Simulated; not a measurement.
`NC1CO1` + HCl → `ClC1CO1` + NH₃ at 700 K and 1 bar (substitution at a C–N bond).

Gas-phase electronic energies from the program, PBE0-D4/def2-TZVP geometries. CCSD(T)/CBS is the MP2 limit (def2-TZVPP, def2-QZVPP) plus CCSD(T) − MP2 in def2-TZVPP, frozen cores. This one scheme is used for every species. One conformer a species, not always the lowest.

| species | CCSD(T)/CBS energy (Eh) | H − E (kJ/mol) | S (J/(mol·K)) |
| --- | --- | --- | --- |
| `NC1CO1` | -208.93796 | 251.5 | 356.7 |
| HCl | -460.38127 | 38.4 | 211.8 |
| `ClC1CO1` | -612.80515 | 174.9 | 348.6 |
| NH₃ | -56.50880 | 116.9 | 226.5 |

H − E and S are ideal-gas, rigid-rotor, harmonic terms from PBE0-D4/def2-TZVP, for one conformer and one mirror image of each species. 1 Eh = 2625.50 kJ/mol, R = 8.31446 J/(mol·K).

Q: By hand: ΔE, ΔH, ΔS and ΔG.

A: ΔE = (-612.80515) + (-56.50880) − (-208.93796) − (-460.38127) = 0.00528 Eh = 13.9 kJ/mol. Δ(H − E) = 174.9 + 116.9 − 251.5 − 38.4 = 1.9, so ΔH = 15.8 kJ/mol. ΔS = 348.6 + 226.5 − 356.7 − 211.8 = 6.6 J/(mol·K). ΔG = 15.8 − 700 × (6.6)/1000 = 11.2 kJ/mol.

Q: By hand: the equilibrium constant, and the temperature at which ΔG would vanish if ΔH and ΔS stayed fixed.

A: log₁₀ K = −ΔG/(RT ln 10) = -0.8. ΔG = 0 at ΔH/ΔS = 2394 K, though so small a ΔS makes that figure unsure.

The number of gas molecules stays the same, so ΔS is small and ΔH decides. A doubt of 5 kJ/mol in ΔE shifts log₁₀ K by 0.4 here. Other conformers and mirror images would add mixing entropy, several J/(mol·K) or more a flexible species. These are equilibria of isolated gas molecules and say nothing of rates. Largest T1 diagnostic: 0.011 (customary marks: 0.02 for closed shells, 0.045 for open ones).

Wall times of runs on species here (2 to 9 atoms): PBE0-D4/def2-TZVPP single point (4 runs), 0.2 to 2.6 s each; PBE0-D4/def2-TZVP relaxation (4 runs), 0.65 to 21 s each; CCSD(T)/def2-TZVPP single point (4 runs), 0.25 to 69 s each; PBE0-D4/def2-TZVP vibrational analysis (4 runs), 1.5 to 99 s each. They ran on 2 to 4 threads of AMD EPYC 7R13 or Arm Neoverse V1 (where recorded). Some hosts were shared, and the program was a development build.
